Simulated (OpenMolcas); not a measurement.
**A workflow on doublet [CS2]+**

We compute a single-point energy (UHF/STO-3G), then a single-point energy (CASSCF(3,3)/STO-3G), then a single-point energy (CASPT2(3,3)/STO-3G), then a single-point energy (SC-NEVPT2(3,3)/STO-3G), then a single-point energy (MRCI(3,3)/STO-3G) of doublet [CS2]+. 

The results are computed with OpenMolcas 26.06.

### 1 The molecule

[CS2]+ has 3 atoms, charge +1, and is taken as a doublet. SMILES of the parent species: `S=C=S`. The shape is that of a PBE0-D4/def2-TZVP optimisation. That shape belongs to the parent species and isn't relaxed for this state.

Bond lengths: S1–C2 1.548 Å, C2–S3 1.548 Å. Angles: S1–C2–S3 180.0°.

### 2 The energy at UHF/STO-3G (run 1)

The input, step1.inp:

```
&gateway
  baslib=$CurrDir
  coord
  3
  angstrom
  S        1.357000      -0.156000       0.729100
  C        0.000000       0.000000       0.000000
  S       -1.357000       0.156000      -0.729100
  basis=STO-3G
  group=NoSym

&seward

&scf
  uhf
  charge=1
  spin=2
  scramble=0.25
  prorbitals=1 1
```

The basis set STO-3G is read from a file made from the Basis Set Exchange's data (not shown).

Launch:

```
export MOLCAS_MEM=1860
pymolcas step1.inp > step1.log
```

The log of the run:

```text
--- Start Module: gateway ---
[...]
--- Stop Module: gateway /rc=_RC_ALL_IS_WELL_ ---
--- Start Module: seward ---
[...]
      Basis functions           23
--- Stop Module: seward /rc=_RC_ALL_IS_WELL_ ---
--- Start Module: scf ---
[...]
       Convergence after  20 Iterations
[...]
::    Total SCF energy                               -823.5302280916
[...]
      Total spin, S                                     0.6631137955
[...]
      Total electronic charge=   37.000000
      Total            charge=    1.000000
[...]
      Dipole Moment (debye):
      Origin of the operator (angstrom)=    0.0000    0.0000    0.0000
                   X= -8.6448E-05               Y= -2.0511E-06               Z= -3.3554E-05           Total=  9.2754E-05
      Center of Charge (angstrom)
[...]
--- Stop Module: scf /rc=_RC_ALL_IS_WELL_ ---
[...]
```

Wall time 1.3 s (1 thread of Intel Xeon 6975P-C (Granite Rapids), shared host); peak memory 0.37 GiB.

### 3 A single-point energy at CASSCF(3,3)/STO-3G (run 2)

The input, step2.input:

```
&GATEWAY
  BASLIB = $CurrDir
  COORD
  3
  angstrom
  S        1.357000      -0.156000       0.729100
  C        0.000000       0.000000       0.000000
  S       -1.357000       0.156000      -0.729100
  BASIS = STO-3G
  GROUP = NoSym

&SEWARD

&RASSCF
  FILEORB = $CurrDir/step1.UnaOrb
  SPIN = 2
  NACTEL = 3 0 0
  INACTIVE = 17
  RAS2 = 3
  ORBLISTING = Nothing
```

The basis set STO-3G is read from a file made from the Basis Set Exchange's data (not shown).

Launch:

```
export MOLCAS_MEM=1860
pymolcas step2.input > step2.log
```

The log of the run:

```text
--- Start Module: gateway ---
[...]
--- Stop Module: gateway /rc=_RC_ALL_IS_WELL_ ---
--- Start Module: seward ---
[...]
      Basis functions           23
--- Stop Module: seward /rc=_RC_ALL_IS_WELL_ ---
--- Start Module: rasscf ---
[...]
      Number of active orbitals                  3
[...]
      Spin quantum number                      0.5
[...]
      Active orbitals                            3
[...]
      Number of CSFs                             8
[...]
      Number of root(s) required                 1
[...]
      Convergence after  9 iterations
[...]
      printout of CI-coefficients larger than  0.05 for root  1
      energy=    -823.551335
      conf/sym  111     Coeff  Weight
             1  2u0  -0.94594 0.89481
             4  udu   0.23396 0.05474
             6  uud   0.13508 0.01825
             8  0u2  -0.17947 0.03221
      Natural orbitals and occupation numbers for root  1
      sym 1:   1.862598   1.000000   0.137402
      ************************************************************************************************************************
      *                                                    Final results                                                     *
[...]
::    RASSCF root number  1 Total energy:   -823.55133508
[...]
      Total electronic charge=   37.000000
      Total            charge=    1.000000
[...]
      Dipole Moment (debye):
      Origin of the operator (angstrom)=    0.0000    0.0000    0.0000
                   X=  3.2756E-06               Y=  4.1589E-06               Z= -3.0742E-06           Total=  6.1218E-06
      Center of Charge (angstrom)
[...]
--- Stop Module: rasscf /rc=_RC_ALL_IS_WELL_ ---
[...]
```

Wall time 1.4 s (1 thread of Intel Xeon 6975P-C (Granite Rapids), shared host); peak memory 0.37 GiB.

### 4 A single-point energy at CASPT2(3,3)/STO-3G (run 3)

The input, step3.inp:

```
* CS2 CASPT2
>>> EXPORT MOLCAS_PRINT=2

&GATEWAY
 BasLib=$CurrDir
 Coord
 3
 angstrom
 S        1.357000      -0.156000       0.729100
 C        0.000000       0.000000       0.000000
 S       -1.357000       0.156000      -0.729100
 Basis=STO-3G
 Group=NoSym

&SEWARD

&RASSCF
 FileOrb=$CurrDir/step2.RasOrb
 Spin=2
 Nactel=3 0 0
 Inactive=17
 Ras2=3
 OrbListing=Nothing

&CASPT2
 Imaginary=0.1
 Frozen=11
```

The basis set STO-3G is read from a file made from the Basis Set Exchange's data (not shown).

Launch:

```
export MOLCAS_MEM=1860
pymolcas step3.inp > step3.log
```

The log of the run:

```text
--- Start Module: gateway ---
[...]
--- Stop Module: gateway /rc=_RC_ALL_IS_WELL_ ---
[...]
      Basis functions           23
[...]
--- Start Module: rasscf ---
[...]
      Number of active orbitals                  3
[...]
      Spin quantum number                      0.5
[...]
      Active orbitals                            3
[...]
      Number of CSFs                             8
[...]
      Number of root(s) required                 1
[...]
      Convergence after  4 iterations
[...]
      printout of CI-coefficients larger than  0.05 for root  1
      energy=    -823.551335
      conf/sym  111     Coeff  Weight
             1  2u0  -0.94594 0.89481
             4  udu   0.23396 0.05474
             6  uud   0.13508 0.01825
             8  0u2  -0.17947 0.03221
      Natural orbitals and occupation numbers for root  1
      sym 1:   1.862598   1.000000   0.137402
      ************************************************************************************************************************
      *                                                    Final results                                                     *
[...]
::    RASSCF root number  1 Total energy:   -823.55133508
[...]
      Total electronic charge=   37.000000
      Total            charge=    1.000000
[...]
      Dipole Moment (debye):
      Origin of the operator (angstrom)=    0.0000    0.0000    0.0000
                   X=  1.6546E-06               Y=  1.8713E-06               Z= -1.2873E-06           Total=  2.8101E-06
      Center of Charge (angstrom)
[...]
--- Stop Module: rasscf /rc=_RC_ALL_IS_WELL_ ---
--- Start Module: caspt2 ---
[...]
 ###    WARNING: User changed nr of frozen orbitals.                         ###
 ###############################################################################
[...]
      E2 (Variational):          -0.1171709416
      Total energy:            -823.6685060206
[...]
      Reference weight:           0.93169
[...]
::    CASPT2 Root  1     Total energy:   -823.66850602
[...]
--- Stop Module: caspt2 /rc=_RC_ALL_IS_WELL_ ---
[...]
```

Run time: 1.3 s. Hardware: 1 thread of Intel Xeon 6975P-C (Granite Rapids), shared host; peak memory 0.36 GiB.

### 5 The energy at SC-NEVPT2(3,3)/STO-3G (run 4)

The input, step4.inp:

```
&GATEWAY
BasLib
$CurrDir
Coord
3
angstrom
S        1.357000      -0.156000       0.729100
C        0.000000       0.000000       0.000000
S       -1.357000       0.156000      -0.729100
Basis
STO-3G
Group
NoSym
&SEWARD
&RASSCF
FileOrb
$CurrDir/step2.RasOrb
Spin
2
Nactel
3 0 0
Inactive
17
Ras2
3
OrbListing
Nothing
&CASPT2
SC-NEVPT2
Frozen
11
```

The basis set STO-3G is read from a file made from the Basis Set Exchange's data (not shown).

Launch:

```
export MOLCAS_MEM=1860
pymolcas step4.inp > step4.log
```

The log of the run:

```text
--- Start Module: gateway ---
[...]
--- Stop Module: gateway /rc=_RC_ALL_IS_WELL_ ---
[...]
      Basis functions           23
[...]
--- Start Module: rasscf ---
[...]
      Number of active orbitals                  3
[...]
      Spin quantum number                      0.5
[...]
      Active orbitals                            3
[...]
      Number of CSFs                             8
[...]
      Number of root(s) required                 1
[...]
      Convergence after  4 iterations
[...]
      printout of CI-coefficients larger than  0.05 for root  1
      energy=    -823.551335
      conf/sym  111     Coeff  Weight
             1  2u0  -0.94594 0.89481
             4  udu   0.23396 0.05474
             6  uud   0.13508 0.01825
             8  0u2  -0.17947 0.03221
      Natural orbitals and occupation numbers for root  1
      sym 1:   1.862598   1.000000   0.137402
      ************************************************************************************************************************
      *                                                    Final results                                                     *
[...]
::    RASSCF root number  1 Total energy:   -823.55133508
[...]
      Total electronic charge=   37.000000
      Total            charge=    1.000000
[...]
      Dipole Moment (debye):
      Origin of the operator (angstrom)=    0.0000    0.0000    0.0000
                   X=  1.6546E-06               Y=  1.8713E-06               Z= -1.2873E-06           Total=  2.8101E-06
      Center of Charge (angstrom)
[...]
--- Stop Module: rasscf /rc=_RC_ALL_IS_WELL_ ---
--- Start Module: caspt2 ---
[...]
 ###    WARNING: User changed nr of frozen orbitals.                         ###
 ###############################################################################
[...]
      E2 (Variational):          -0.1206936093
[...]
      E2 (Variational):          -0.1203653388
      Total energy:            -823.6717004178
[...]
      Reference weight:           0.92730
[...]
::    SC-NEVPT2 Root  1     Total energy:   -823.67170042
[...]
--- Stop Module: caspt2 /rc=_RC_ALL_IS_WELL_ ---
[...]
```

Run time: 1.4 s. Hardware: 1 thread of Intel Xeon 6975P-C (Granite Rapids), shared host; peak memory 0.37 GiB.

### 6 The energy at MRCI(3,3)/STO-3G (run 5)

The input, step5.input:

```
&GATEWAY
BasLib=$CurrDir
Coord
3
angstrom
S        1.357000      -0.156000       0.729100
C        0.000000       0.000000       0.000000
S       -1.357000       0.156000      -0.729100
Basis=STO-3G
Group=NoSym
&SEWARD
&RASSCF
FileOrb=$CurrDir/step2.RasOrb
Spin=2
Nactel=3 0 0
Inactive=17
Ras2=3
OrbListing=Nothing
&MOTRA
LumOrb
Frozen=11
&GUGA
Electrons=15
Spin=2
Inactive=6
Active=3
CIAll=1
&MRCI
SDCI
```

The basis set STO-3G is read from a file made from the Basis Set Exchange's data (not shown).

Launch:

```
export MOLCAS_MEM=1860
pymolcas step5.input > step5.log
```

The log of the run:

```text
--- Start Module: gateway ---
[...]
--- Stop Module: gateway /rc=_RC_ALL_IS_WELL_ ---
[...]
      Basis functions           23
[...]
      Number of active orbitals                  3
[...]
      Spin quantum number                      0.5
[...]
      Active orbitals                            3
[...]
      Number of CSFs                             8
[...]
      Number of root(s) required                 1
[...]
      Convergence after  4 iterations
[...]
      printout of CI-coefficients larger than  0.05 for root  1
      energy=    -823.551335
      conf/sym  111     Coeff  Weight
             1  2u0  -0.94594 0.89481
             4  udu   0.23396 0.05474
             6  uud   0.13508 0.01825
             8  0u2  -0.17947 0.03221
      Natural orbitals and occupation numbers for root  1
      sym 1:   1.862598   1.000000   0.137402
      ************************************************************************************************************************
      *                                                    Final results                                                     *
[...]
::    RASSCF root number  1 Total energy:   -823.55133508
[...]
      Dipole Moment (debye):
      Origin of the operator (angstrom)=    0.0000    0.0000    0.0000
                   X=  1.6546E-06               Y=  1.8713E-06               Z= -1.2873E-06           Total=  2.8101E-06
      Center of Charge (angstrom)
[...]
      *** WARNING: Default frozen orbitals is overwritten by user input.
      *** Default values:  11
[...]
--- Start Module: guga ---
[...]
--- Stop Module: guga /rc=_RC_ALL_IS_WELL_ ---
--- Start Module: mrci ---
[...]
       (But an ACPF correction will be computed)
       USE THE DEFAULT ACPF G-VALUE GFAC=  0.13333333333333333
[...]
                      CI ENERGY:  -823.68065291
[...]
                ACPF CORRECTION:    -0.01217202
[...]
      Total electronic charge=   37.000000
      Total            charge=    1.000000
[...]
     ACPF CORRECTION:     -0.01217202
[...]
  CI State   1     Total energy:   -823.68065291     QDav:     -0.01425100     QACPF:     -0.01217202
[...]
--- Stop Module: mrci /rc=_RC_ALL_IS_WELL_ ---
[...]
```

It took 1.6 s on 1 thread of Intel Xeon 6975P-C (Granite Rapids), shared host; peak memory 0.37 GiB.

### 7 Results

| quantity | value |
| --- | --- |
| run 1, UHF/STO-3G: total energy | -823.53023 Eh |
| run 1, UHF/STO-3G: HOMO energy (highest over α and β) | -14.30 eV |
| run 1, UHF/STO-3G: LUMO energy (lowest over α and β) | -4.49 eV |
| run 1, UHF/STO-3G: ⟨S²⟩ | 1.103 |
| run 2, CASSCF(3,3)/STO-3G: total energy | -823.55134 Eh |
| run 3, CASPT2(3,3)/STO-3G: total energy | -823.66851 Eh |
| run 4, SC-NEVPT2(3,3)/STO-3G: total energy | -823.67170 Eh |
| run 5, MRCI(3,3)/STO-3G: total energy | -823.68065 Eh |

In words: ⟨S²⟩ (run 1, UHF/STO-3G) is 1.10 where a pure doublet has 0.75: the reference is spin-contaminated. Mulliken charges (run 2, CASSCF(3,3)/STO-3G) run from -0.20 on C2 to +0.60 on S1; they depend strongly on the basis. Mulliken charges (run 3, CASPT2(3,3)/STO-3G) of the CASSCF density run from -0.20 on C2 to +0.60 on S1.
